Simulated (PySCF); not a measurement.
# How the numerical set-up moves the result for AlF⁺, part 2 of 2

PySCF 2.14.0; each run moves one setting of the base script, with the edits that it forces.

### Step 6. Density fitting weigend

Variant 4 changes density fitting: none → weigend.

Input file input.py:

```python
from pyscf import gto, scf, tdscf

mol = gto.M(
    atom='Al 0 0 0; F 0 0 1.547',
    basis='3-21g',
    charge=1,
    spin=1,
    symmetry=True,
    verbose=4,
)
mf = scf.UHF(mol)
mf = mf.density_fit(auxbasis='weigend')
mf.kernel()
td = tdscf.TDA(mf)
td.nstates = 6
td.kernel()
td.analyze()
mf.dip_moment()
print('orbital energies (hartree):', [e[max(0, n-3):n+3].round(4) for e, n in zip(mf.mo_energy, mol.nelec)])
```

Launch:

```bash
$ OMP_NUM_THREADS=1 python input.py
```

The program printed:

```text
[lines on the frontier levels of each cycle are left out]
PySCF version 2.14.0

[INPUT] verbose = 4
[INPUT] num. atoms = 2
[INPUT] num. electrons = 21
[INPUT] charge = 1
[INPUT] spin (= nelec alpha-beta = 2S) = 1
[INPUT] symmetry True subgroup None
[INPUT] Mole.unit = angstrom
[INPUT] Symbol           X                Y                Z      unit          X                Y                Z       unit  Magmom
[INPUT]  1 Al     0.000000000000   0.000000000000   0.000000000000 AA    0.000000000000   0.000000000000   0.000000000000 Bohr   0.0
[INPUT]  2 F      0.000000000000   0.000000000000   1.547000000000 AA    0.000000000000   0.000000000000   2.923406314702 Bohr   0.0

nuclear repulsion = 40.0218058678992
point group symmetry = Coov
symmetry origin: [0.         0.         1.19593895]
symmetry axis x: [1. 0. 0.]
symmetry axis y: [0. 1. 0.]
symmetry axis z: [0. 0. 1.]
num. orbitals of irrep A1 = 12
num. orbitals of irrep E1x = 5
num. orbitals of irrep E1y = 5
number of shells = 12
number of NR pGTOs = 42
number of NR cGTOs = 22
basis = 3-21g
ecp = {}

******** <class 'pyscf.df.df_jk.DFSymAdaptedUHF'> ********
method = DFSymAdaptedUHF
initial guess = minao
damping factor = 0
level_shift factor = 0
DIIS = <class 'pyscf.scf.diis.CDIIS'>
diis_start_cycle = 1
diis_space = 8
diis_damp = 0
SCF conv_tol = 1e-09
SCF conv_tol_grad = None
SCF max_cycles = 50
direct_scf = False
number electrons alpha = 11  beta = 10
Freeze 0 electrons in irreps []
    21 free electrons in irreps A1 E1x E1y
Set gradient conv threshold to 3.16228e-05
******** <class 'pyscf.df.df.DF'> ********
auxbasis = weigend
init E= -338.14618605343

cycle= 1 E= -338.081670150626  delta_E= 0.0645  |g|= 0.342  |ddm|= 0.953
cycle= 2 E= -338.129314585455  delta_E= -0.0476  |g|= 0.226  |ddm|= 0.506
cycle= 3 E= -338.14467153435  delta_E= -0.0154  |g|= 0.0271  |ddm|= 0.122
cycle= 4 E= -338.146109882206  delta_E= -0.00144  |g|= 0.00719  |ddm|= 0.0941
cycle= 5 E= -338.146208789999  delta_E= -9.89e-05  |g|= 0.00267  |ddm|= 0.0227
cycle= 6 E= -338.146220551828  delta_E= -1.18e-05  |g|= 0.00104  |ddm|= 0.00623
cycle= 7 E= -338.146222784346  delta_E= -2.23e-06  |g|= 0.000178  |ddm|= 0.00334
cycle= 8 E= -338.14622285493  delta_E= -7.06e-08  |g|= 5.82e-05  |ddm|= 0.00053
cycle= 9 E= -338.14622286196  delta_E= -7.03e-09  |g|= 1.13e-05  |ddm|= 0.000177
cycle= 10 E= -338.146222862126  delta_E= -1.66e-10  |g|= 2.62e-06  |ddm|= 2.02e-05
Extra cycle  E= -338.146222862135  delta_E= -8.41e-12  |g|= 1.29e-06  |ddm|= 4.54e-06
converged SCF energy = -338.146222862135  <S^2> = 0.7524727  2S+1 = 2.0024712

******** <class 'pyscf.tdscf.uhf.TDA'> for <class 'pyscf.df.df_jk.DFSymAdaptedUHF'> ********
nstates = 6
deg_eia_thresh = 1.000e-03
wfnsym = None
conv_tol = 1e-05
eigh lindep = 1e-12
eigh level_shift = 0
eigh max_cycle = 100

Excitation energies (eV)
[ 5.98859513  5.98859513  7.6761989   7.6761989   8.40542104 10.08204328]

** Excitation energies and oscillator strengths **
Excited State   1:  E1x      5.98860 eV    207.03 nm  f=0.2002
      11a ->   12a     -0.97096
      11a ->   16a     -0.16488
       9b ->   11b      0.14996
Excited State   2:  E1y      5.98860 eV    207.03 nm  f=0.2002
      11a ->   13a     -0.97096
      11a ->   17a     -0.16488
      10b ->   11b      0.14996
Excited State   3:  E1x      7.67620 eV    161.52 nm  f=0.0419
      11a ->   12a     -0.15886
       9b ->   11b     -0.93393
       9b ->   14b     -0.25192
       9b ->   18b     -0.15727
Excited State   4:  E1y      7.67620 eV    161.52 nm  f=0.0419
      11a ->   13a      0.15886
      10b ->   11b      0.93393
      10b ->   14b      0.25192
      10b ->   18b      0.15727
Excited State   5:   A1      8.40542 eV    147.51 nm  f=0.0152
       9a ->   12a     -0.22744
      10a ->   13a     -0.22744
       8b ->   11b     -0.89567
       8b ->   14b     -0.22276
       8b ->   18b     -0.13298
Excited State   6:   A1     10.08204 eV    122.98 nm  f=0.1204
       9a ->   12a      0.33038
      10a ->   13a      0.33038
      11a ->   14a      0.83848
      11a ->   18a      0.15814
       8b ->   11b     -0.10109
       9b ->   12b     -0.11680
      10b ->   13b     -0.11680

** Transition electric dipole moments (AU) **
state          X           Y           Z        Dip. S.      Osc.
  1        -1.1681      0.0000      0.0000      1.3644      0.2002
  2         0.0000     -1.1681      0.0000      1.3644      0.2002
  3        -0.4721      0.0000      0.0000      0.2229      0.0419
  4         0.0000      0.4721      0.0000      0.2229      0.0419
  5         0.0000      0.0000     -0.2717      0.0738      0.0152
  6         0.0000      0.0000      0.6982      0.4875      0.1204

** Transition velocity dipole moments (imaginary part, AU) **
state          X           Y           Z        Dip. S.      Osc.
  1        -0.1951     -0.0000     -0.0000      0.0380      0.1153
  2        -0.0000     -0.1951     -0.0000      0.0380      0.1153
  3        -0.0903     -0.0000     -0.0000      0.0082      0.0193
  4        -0.0000      0.0903     -0.0000      0.0082      0.0193
  5        -0.0000     -0.0000     -0.1272      0.0162      0.0349
  6        -0.0000     -0.0000      0.2721      0.0740      0.1332

** Transition magnetic dipole moments (imaginary part, AU) **
state          X           Y           Z
  1        -0.0000     -0.8566     -0.0000
  2         0.8566     -0.0000     -0.0000
  3        -0.0000     -0.0883     -0.0000
  4        -0.0883     -0.0000     -0.0000
  5        -0.0000     -0.0000     -0.0000
  6        -0.0000     -0.0000     -0.0000

WARN: System has nonzero charge 1; the dipole moment is origin-dependent.
Location of origin: [0. 0. 0.]

Dipole moment(X, Y, Z, Debye):  0.00000,  0.00000, -2.56159
orbital energies (hartree): [array([-0.8588, -0.8588, -0.6833, -0.1991, -0.1991, -0.0677]), array([-0.8858, -0.8622, -0.8622, -0.2957, -0.1505, -0.1505])]
```

Run time: 0.87 s. Hardware: 1 thread of Intel Xeon Platinum 8375C at 2.90GHz, shared host.

This run: E(SCF) = -338.146223 Eh (+29.7635 eV from the base), 10 cycles, ⟨S²⟩ = 0.752, excitations 5.99, 5.99, 7.68, 7.68, 8.41 eV.

The weigend set is made for the Coulomb term alone, and here it fits exchange too. Fitting should move the energy by under a millihartree an atom: this set doesn't cover the cores, and the row isn't comparable.

The absorption lines that the run found.

excitation energy (eV) (relative intensity): 5.99 (100), 7.68 (21), 8.41 (4), 10.08 (30)

### Step 7. Jorge-dzp

Variant 5 changes basis set: 3-21g → jorge-dzp.

Input file input.py:

```python
from pyscf import gto, scf, tdscf

mol = gto.M(
    atom='Al 0 0 0; F 0 0 1.547',
    basis='jorge-dzp',
    charge=1,
    spin=1,
    symmetry=True,
    verbose=4,
)
mf = scf.UHF(mol)
mf.kernel()
td = tdscf.TDA(mf)
td.nstates = 6
td.kernel()
td.analyze()
mf.dip_moment()
print('orbital energies (hartree):', [e[max(0, n-3):n+3].round(4) for e, n in zip(mf.mo_energy, mol.nelec)])
```

Launch:

```bash
$ OMP_NUM_THREADS=1 python input.py
```

The program printed:

```text
[lines on the frontier levels of each cycle are left out]
PySCF version 2.14.0

[INPUT] verbose = 4
[INPUT] num. atoms = 2
[INPUT] num. electrons = 21
[INPUT] charge = 1
[INPUT] spin (= nelec alpha-beta = 2S) = 1
[INPUT] symmetry True subgroup None
[INPUT] Mole.unit = angstrom
[INPUT] Symbol           X                Y                Z      unit          X                Y                Z       unit  Magmom
[INPUT]  1 Al     0.000000000000   0.000000000000   0.000000000000 AA    0.000000000000   0.000000000000   0.000000000000 Bohr   0.0
[INPUT]  2 F      0.000000000000   0.000000000000   1.547000000000 AA    0.000000000000   0.000000000000   2.923406314702 Bohr   0.0

nuclear repulsion = 40.0218058678992
point group symmetry = Coov
symmetry origin: [0.         0.         1.19593895]
symmetry axis x: [1. 0. 0.]
symmetry axis y: [0. 1. 0.]
symmetry axis z: [0. 0. 1.]
num. orbitals of irrep A1 = 19
num. orbitals of irrep E1x = 8
num. orbitals of irrep E1y = 8
num. orbitals of irrep E2x = 2
num. orbitals of irrep E2y = 2
number of shells = 19
number of NR pGTOs = 73
number of NR cGTOs = 39
basis = jorge-dzp
ecp = {}

******** <class 'pyscf.scf.uhf_symm.SymAdaptedUHF'> ********
method = SymAdaptedUHF
initial guess = minao
damping factor = 0
level_shift factor = 0
DIIS = <class 'pyscf.scf.diis.CDIIS'>
diis_start_cycle = 1
diis_space = 8
diis_damp = 0
SCF conv_tol = 1e-09
SCF conv_tol_grad = None
SCF max_cycles = 50
direct_scf = True
direct_scf_tol = 1e-13
number electrons alpha = 11  beta = 10
Freeze 0 electrons in irreps []
    21 free electrons in irreps A1 E1x E1y E2x E2y
Set gradient conv threshold to 3.16228e-05
init E= -341.337522804489

cycle= 1 E= -341.041767720732  delta_E= 0.296  |g|= 0.359  |ddm|= 1.11
cycle= 2 E= -341.092170754695  delta_E= -0.0504  |g|= 0.247  |ddm|= 0.595
cycle= 3 E= -341.113488225271  delta_E= -0.0213  |g|= 0.033  |ddm|= 0.162
cycle= 4 E= -341.11526122518  delta_E= -0.00177  |g|= 0.0111  |ddm|= 0.102
cycle= 5 E= -341.115532323316  delta_E= -0.000271  |g|= 0.00395  |ddm|= 0.039
cycle= 6 E= -341.115563078693  delta_E= -3.08e-05  |g|= 0.0014  |ddm|= 0.0111
cycle= 7 E= -341.115566395083  delta_E= -3.32e-06  |g|= 0.000489  |ddm|= 0.00388
cycle= 8 E= -341.115566819234  delta_E= -4.24e-07  |g|= 0.000155  |ddm|= 0.00139
cycle= 9 E= -341.115566870435  delta_E= -5.12e-08  |g|= 6.09e-05  |ddm|= 0.000443
cycle= 10 E= -341.115566878158  delta_E= -7.72e-09  |g|= 1.9e-05  |ddm|= 0.00019
cycle= 11 E= -341.115566878759  delta_E= -6.01e-10  |g|= 3.51e-06  |ddm|= 4.53e-05
Extra cycle  E= -341.115566878776  delta_E= -1.71e-11  |g|= 1.79e-06  |ddm|= 9.67e-06
converged SCF energy = -341.115566878776  <S^2> = 0.75123269  2S+1 = 2.0012323

******** <class 'pyscf.tdscf.uhf.TDA'> for <class 'pyscf.scf.uhf_symm.SymAdaptedUHF'> ********
nstates = 6
deg_eia_thresh = 1.000e-03
wfnsym = None
conv_tol = 1e-05
eigh lindep = 1e-12
eigh level_shift = 0
eigh max_cycle = 100

Excitation energies (eV)
[5.60311194 5.60311194 8.49821189 8.49821189 8.71859964 9.54841548]

** Excitation energies and oscillator strengths **
Excited State   1:  E1x      5.60311 eV    221.28 nm  f=0.2167
      11a ->   12a     -0.97818
      11a ->   16a     -0.17279
Excited State   2:  E1y      5.60311 eV    221.28 nm  f=0.2167
      11a ->   13a     -0.97818
      11a ->   17a     -0.17279
Excited State   3:  E1x      8.49821 eV    145.89 nm  f=0.0281
       9b ->   11b      0.94527
       9b ->   14b      0.23962
       9b ->   20b      0.10859
       9b ->   23b      0.10697
Excited State   4:  E1y      8.49821 eV    145.89 nm  f=0.0281
      10b ->   11b      0.94527
      10b ->   14b      0.23962
      10b ->   20b      0.10859
      10b ->   23b      0.10697
Excited State   5:   A1      8.71860 eV    142.21 nm  f=0.2479
      11a ->   14a     -0.96257
      11a ->   20a     -0.22618
       8b ->   11b      0.12185
Excited State   6:   A1      9.54842 eV    129.85 nm  f=0.0447
       9a ->   12a     -0.24605
      10a ->   13a     -0.24605
       8b ->   11b     -0.87379
       8b ->   14b     -0.21422

** Transition electric dipole moments (AU) **
state          X           Y           Z        Dip. S.      Osc.
  1        -1.2564      0.0000      0.0000      1.5786      0.2167
  2         0.0000     -1.2564      0.0000      1.5786      0.2167
  3         0.3670      0.0000      0.0000      0.1347      0.0281
  4         0.0000      0.3670      0.0000      0.1347      0.0281
  5         0.0000      0.0000     -1.0773      1.1606      0.2479
  6         0.0000      0.0000     -0.4374      0.1913      0.0447

** Transition velocity dipole moments (imaginary part, AU) **
state          X           Y           Z        Dip. S.      Osc.
  1        -0.2125     -0.0000     -0.0000      0.0451      0.1462
  2        -0.0000     -0.2125     -0.0000      0.0451      0.1462
  3         0.0967     -0.0000     -0.0000      0.0093      0.0199
  4        -0.0000      0.0967     -0.0000      0.0093      0.0199
  5        -0.0000     -0.0000     -0.3563      0.1270      0.2642
  6        -0.0000     -0.0000     -0.1474      0.0217      0.0413

** Transition magnetic dipole moments (imaginary part, AU) **
state          X           Y           Z
  1        -0.0000     -0.8880     -0.0000
  2         0.8880     -0.0000     -0.0000
  3        -0.0000     -0.0314     -0.0000
  4         0.0314     -0.0000     -0.0000
  5        -0.0000     -0.0000     -0.0000
  6        -0.0000     -0.0000     -0.0000

WARN: System has nonzero charge 1; the dipole moment is origin-dependent.
Location of origin: [0. 0. 0.]

Dipole moment(X, Y, Z, Debye):  0.00000,  0.00000, -2.63867
orbital energies (hartree): [array([-0.8917, -0.8917, -0.6905, -0.2135, -0.2135, -0.1108]), array([-0.9311, -0.8916, -0.8916, -0.2983, -0.1572, -0.1572])]
```

It took 1.6 s on 1 thread of Intel Xeon Platinum 8375C at 2.90GHz, shared host.

Result: E(SCF) = -341.115567 Eh (-51.0364 eV from the base), 11 cycles, ⟨S²⟩ = 0.751, excitations 5.60, 5.60, 8.50, 8.50, 8.72 eV.

The absorption lines that the run found.

```
excitation energy (eV)  relative intensity
                  5.60                 100
                  8.50                  13
                  8.72                  57
                  9.55                  10
```

### Step 8. 6-31g*

Variant 6 changes basis set: 3-21g → 6-31g*.

Input file input.py:

```python
from pyscf import gto, scf, tdscf

mol = gto.M(
    atom='Al 0 0 0; F 0 0 1.547',
    basis='6-31g*',
    charge=1,
    spin=1,
    symmetry=True,
    verbose=4,
)
mf = scf.UHF(mol)
mf.kernel()
td = tdscf.TDA(mf)
td.nstates = 6
td.kernel()
td.analyze()
mf.dip_moment()
print('orbital energies (hartree):', [e[max(0, n-3):n+3].round(4) for e, n in zip(mf.mo_energy, mol.nelec)])
```

Launch:

```bash
$ OMP_NUM_THREADS=1 python input.py
```

The program printed:

```text
[lines on the frontier levels of each cycle are left out]
PySCF version 2.14.0

[INPUT] verbose = 4
[INPUT] num. atoms = 2
[INPUT] num. electrons = 21
[INPUT] charge = 1
[INPUT] spin (= nelec alpha-beta = 2S) = 1
[INPUT] symmetry True subgroup None
[INPUT] Mole.unit = angstrom
[INPUT] Symbol           X                Y                Z      unit          X                Y                Z       unit  Magmom
[INPUT]  1 Al     0.000000000000   0.000000000000   0.000000000000 AA    0.000000000000   0.000000000000   0.000000000000 Bohr   0.0
[INPUT]  2 F      0.000000000000   0.000000000000   1.547000000000 AA    0.000000000000   0.000000000000   2.923406314702 Bohr   0.0

nuclear repulsion = 40.0218058678992
point group symmetry = Coov
symmetry origin: [0.         0.         1.19593895]
symmetry axis x: [1. 0. 0.]
symmetry axis y: [0. 1. 0.]
symmetry axis z: [0. 0. 1.]
num. orbitals of irrep A1 = 14
num. orbitals of irrep E1x = 7
num. orbitals of irrep E1y = 7
num. orbitals of irrep E2x = 2
num. orbitals of irrep E2y = 2
number of shells = 14
number of NR pGTOs = 78
number of NR cGTOs = 32
basis = 6-31g*
ecp = {}

******** <class 'pyscf.scf.uhf_symm.SymAdaptedUHF'> ********
method = SymAdaptedUHF
initial guess = minao
damping factor = 0
level_shift factor = 0
DIIS = <class 'pyscf.scf.diis.CDIIS'>
diis_start_cycle = 1
diis_space = 8
diis_damp = 0
SCF conv_tol = 1e-09
SCF conv_tol_grad = None
SCF max_cycles = 50
direct_scf = True
direct_scf_tol = 1e-13
number electrons alpha = 11  beta = 10
Freeze 0 electrons in irreps []
    21 free electrons in irreps A1 E1x E1y E2x E2y
Set gradient conv threshold to 3.16228e-05
init E= -341.297569337334

cycle= 1 E= -341.01747858668  delta_E= 0.28  |g|= 0.363  |ddm|= 0.945
cycle= 2 E= -341.069395867745  delta_E= -0.0519  |g|= 0.236  |ddm|= 0.518
cycle= 3 E= -341.088526759559  delta_E= -0.0191  |g|= 0.0319  |ddm|= 0.145
cycle= 4 E= -341.090361874456  delta_E= -0.00184  |g|= 0.0105  |ddm|= 0.0962
cycle= 5 E= -341.090620278969  delta_E= -0.000258  |g|= 0.00345  |ddm|= 0.0367
cycle= 6 E= -341.090641999581  delta_E= -2.17e-05  |g|= 0.00114  |ddm|= 0.00885
cycle= 7 E= -341.090644130513  delta_E= -2.13e-06  |g|= 0.000323  |ddm|= 0.0032
cycle= 8 E= -341.090644318757  delta_E= -1.88e-07  |g|= 0.000107  |ddm|= 0.000834
cycle= 9 E= -341.090644342687  delta_E= -2.39e-08  |g|= 3.03e-05  |ddm|= 0.000325
cycle= 10 E= -341.090644344092  delta_E= -1.4e-09  |g|= 6.2e-06  |ddm|= 6.51e-05
cycle= 11 E= -341.09064434415  delta_E= -5.82e-11  |g|= 1.74e-06  |ddm|= 1.78e-05
Extra cycle  E= -341.090644344153  delta_E= -3.58e-12  |g|= 8.75e-07  |ddm|= 3.47e-06
converged SCF energy = -341.090644344153  <S^2> = 0.75116056  2S+1 = 2.0011602

******** <class 'pyscf.tdscf.uhf.TDA'> for <class 'pyscf.scf.uhf_symm.SymAdaptedUHF'> ********
nstates = 6
deg_eia_thresh = 1.000e-03
wfnsym = None
conv_tol = 1e-05
eigh lindep = 1e-12
eigh level_shift = 0
eigh max_cycle = 100

Excitation energies (eV)
[5.74007103 5.74007103 8.48941779 8.48941779 9.15155742 9.5919474 ]

** Excitation energies and oscillator strengths **
Excited State   1:  E1x      5.74007 eV    216.00 nm  f=0.2151
      11a ->   12a     -0.97582
      11a ->   16a     -0.18574
Excited State   2:  E1y      5.74007 eV    216.00 nm  f=0.2151
      11a ->   13a     -0.97582
      11a ->   17a     -0.18574
Excited State   3:  E1x      8.48942 eV    146.05 nm  f=0.0284
       9b ->   11b      0.94492
       9b ->   14b      0.23737
       9b ->   18b      0.14162
Excited State   4:  E1y      8.48942 eV    146.05 nm  f=0.0284
      10b ->   11b     -0.94492
      10b ->   14b     -0.23737
      10b ->   18b     -0.14162
Excited State   5:   A1      9.15156 eV    135.48 nm  f=0.2115
      11a ->   14a     -0.93474
      11a ->   18a     -0.25039
       8b ->   11b      0.23332
Excited State   6:   A1      9.59195 eV    129.26 nm  f=0.0645
       9a ->   12a     -0.26376
      10a ->   13a     -0.26376
      11a ->   14a     -0.20375
       8b ->   11b     -0.84779
       8b ->   14b     -0.20869
       8b ->   18b     -0.12585

** Transition electric dipole moments (AU) **
state          X           Y           Z        Dip. S.      Osc.
  1        -1.2366      0.0000      0.0000      1.5292      0.2151
  2         0.0000     -1.2366      0.0000      1.5292      0.2151
  3         0.3696      0.0000      0.0000      0.1366      0.0284
  4         0.0000     -0.3696      0.0000      0.1366      0.0284
  5         0.0000      0.0000     -0.9712      0.9431      0.2115
  6         0.0000      0.0000     -0.5238      0.2744      0.0645

** Transition velocity dipole moments (imaginary part, AU) **
state          X           Y           Z        Dip. S.      Osc.
  1        -0.1934     -0.0000     -0.0000      0.0374      0.1182
  2        -0.0000     -0.1934     -0.0000      0.0374      0.1182
  3         0.1011     -0.0000     -0.0000      0.0102      0.0219
  4        -0.0000     -0.1011     -0.0000      0.0102      0.0219
  5        -0.0000     -0.0000     -0.3213      0.1032      0.2047
  6        -0.0000     -0.0000     -0.1873      0.0351      0.0663

** Transition magnetic dipole moments (imaginary part, AU) **
state          X           Y           Z
  1        -0.0000     -0.8960     -0.0000
  2         0.8960     -0.0000     -0.0000
  3        -0.0000     -0.0444     -0.0000
  4        -0.0444     -0.0000     -0.0000
  5        -0.0000     -0.0000     -0.0000
  6        -0.0000     -0.0000     -0.0000

WARN: System has nonzero charge 1; the dipole moment is origin-dependent.
Location of origin: [0. 0. 0.]

Dipole moment(X, Y, Z, Debye):  0.00000,  0.00000, -2.27706
orbital energies (hartree): [array([-0.8845, -0.8845, -0.6847, -0.2047, -0.2047, -0.0969]), array([-0.9252, -0.8846, -0.8846, -0.2932, -0.1504, -0.1504])]
```

Run time: 1.1 s. Hardware: 1 thread of Intel Xeon Platinum 8375C at 2.90GHz, shared host.

Outcome: E(SCF) = -341.090644 Eh (-50.3582 eV from the base), 11 cycles, ⟨S²⟩ = 0.751, excitations 5.74, 5.74, 8.49, 8.49, 9.15 eV.

The absorption lines that the run found.

excitation energy (eV) (relative intensity): 5.74 (100), 8.49 (13), 9.15 (49), 9.59 (15)

### Step 9. All runs together

What follows sums up all 2 parts.

| run | E(SCF) (hartree) | from base (eV) | cycles | gap, α spin (eV) | functions | after the SCF |
| --- | --- | --- | --- | --- | --- | --- |
| base | -339.240013 | 0 | 10 | 13.14 | 22 | lowest root found 5.92 eV |
| def2-svp | -340.940679 | -46.2775 | 11 | 12.99 | 32 | lowest root found 5.71 eV |
| 6-31g | -341.038690 | -48.9445 | 10 | 13.19 | 22 | lowest root found 5.89 eV |
| 6-311g** | -341.130312 | -51.4377 | 11 | 13.04 | 44 | lowest root found 5.71 eV |
| density fitting weigend | -338.146223 | +29.7635 | 10 | 13.18 | 22 | lowest root found 5.99 eV |
| jorge-dzp | -341.115567 | -51.0364 | 11 | 12.98 | 39 | lowest root found 5.60 eV |
| 6-31g* | -341.090644 | -50.3582 | 11 | 13.06 | 32 | lowest root found 5.74 eV |

Wall time on 1 thread of Intel Xeon Platinum 8375C at 2.90GHz, shared host, start-up included: base 0.93 s; def2-svp 1.1 s; 6-31g 0.84 s; 6-311g** 1.9 s; density fitting weigend 0.87 s; jorge-dzp 1.6 s; 6-31g* 1.1 s.

The largest comparable shift of the SCF energy, -51.438 eV, comes with the run “6-311g**”. def2-svp (32 functions) gives an energy 46.28 eV lower than 3-21g (22). 6-31g (22 functions) gives an energy 48.94 eV lower than 3-21g (22). 6-311g** (44 functions) gives an energy 51.44 eV lower than 3-21g (22). jorge-dzp (39 functions) gives an energy 51.04 eV lower than 3-21g (22). 6-31g* (32 functions) gives an energy 50.36 eV lower than 3-21g (22).
